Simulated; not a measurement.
This script for a ladder of basis sets of CH₄AlN, SMILES N=[CH][AlH2] with the program through its Python package holds a mistake.

Script `basis_ch4aln.py`:
```python
from dataclasses import dataclass
import warnings

import dft


@dataclass(frozen=True)
class Settings:
    level: str = "mp2"


opts = Settings()

warnings.simplefilter("ignore", dft.DeckWarning)

system = (
    dft.Crystal.molecule()
    .atom("N", [-2.68319, -1.32355, -0.01682])
    .atom("C", [-0.75739, -0.35489, -1.02875])
    .atom("Al", [1.92428, 0.89269, 1.13344])
    .atom("H", [-4.08062, -1.87288, -1.17313])
    .atom("H", [-0.53006, -0.28837, -3.0993])
    .atom("H", [1.68146, 0.81597, 4.15772])
    .atom("H", [4.56117, 2.0027, -0.05953])
)

job = system.calculation().correlation(opts.level)

energies = {}
for basis in ["cc-pVDZ", "cc-pVTZ"]:
    report = job.basis(gaussian=basis).run(threads=1).report
    size = report["n_frozen"] + report["n_occupied"][0] + report["n_virtual"][0]
    energies[basis] = (report["reference_energy_ev"] / 27.211386246, report["free_energy_ev"] / 27.211386246)
    print(f"{basis:14s} {size:4d} orbitals  reference {energies[basis][0]:14.6f} Ha  total {energies[basis][1]:14.6f} Ha")

small, large = (energies[b][1] - energies[b][0] for b in ("cc-pVDZ", "cc-pVTZ"))
limit = (3 ** 3 * large - 2 ** 3 * small) / (3 ** 3 - 2 ** 3)
print(f"correlation energy: {small:.6f} and {large:.6f} Ha, extrapolated {limit:.6f} Ha")
print(f"share caught by the larger set: {100 * large / limit:.1f} %")
```

Output of `python basis_ch4aln.py`:
```text
cc-pVDZ          66 orbitals  reference    -335.538508 Ha  total    -335.990164 Ha
cc-pVTZ         150 orbitals  reference    -335.568212 Ha  total    -336.091178 Ha
correlation energy: -0.451656 and -0.522967 Ha, extrapolated -0.552992 Ha
share caught by the larger set: 94.6 %
```

The script ran to its end, but the result can't be trusted. Why?

The fault: lengths in bohr are read as angstrom. The change:

```diff
--- before
+++ after
@@ -17,9 +17,9 @@
     dft.Crystal.molecule()
-    .atom("N", [-2.68319, -1.32355, -0.01682])
-    .atom("C", [-0.75739, -0.35489, -1.02875])
-    .atom("Al", [1.92428, 0.89269, 1.13344])
-    .atom("H", [-4.08062, -1.87288, -1.17313])
-    .atom("H", [-0.53006, -0.28837, -3.0993])
-    .atom("H", [1.68146, 0.81597, 4.15772])
-    .atom("H", [4.56117, 2.0027, -0.05953])
+    .atom("N", [-1.4199, -0.7004, -0.0089])
+    .atom("C", [-0.4008, -0.1878, -0.5444])
+    .atom("Al", [1.0183, 0.4724, 0.5998])
+    .atom("H", [-2.1594, -0.9911, -0.6208])
+    .atom("H", [-0.2805, -0.1526, -1.6401])
+    .atom("H", [0.8898, 0.4318, 2.2002])
+    .atom("H", [2.4137, 1.0598, -0.0315])
 )
```

The mended script runs so:

```console
$ python basis_ch4aln.py
cc-pVDZ          66 orbitals  reference    -336.516515 Ha  total    -336.875057 Ha
cc-pVTZ         150 orbitals  reference    -336.556562 Ha  total    -336.997723 Ha
correlation energy: -0.358542 and -0.441161 Ha, extrapolated -0.475948 Ha
share caught by the larger set: 92.7 %
```

Notes:
- The drop along the ladder measures the basis error, and is no property of the molecule.
- The geometry is a force-field or estimated start, not a minimum of this method, and the last set is no limit. Much of the fall in a total is atomic energy, which cancels in bond and reaction energies.
- Inner cores stay frozen, so this is valence correlation.
- For Al to Cl the sets with a tight d function, cc-pV(X+d)Z, are usual.
- An extrapolation from small basis sets is rough.
- The whole script took 2.9 s on 1 thread of Arm Neoverse V2, with other jobs on the host, peak memory 0.27 GiB.
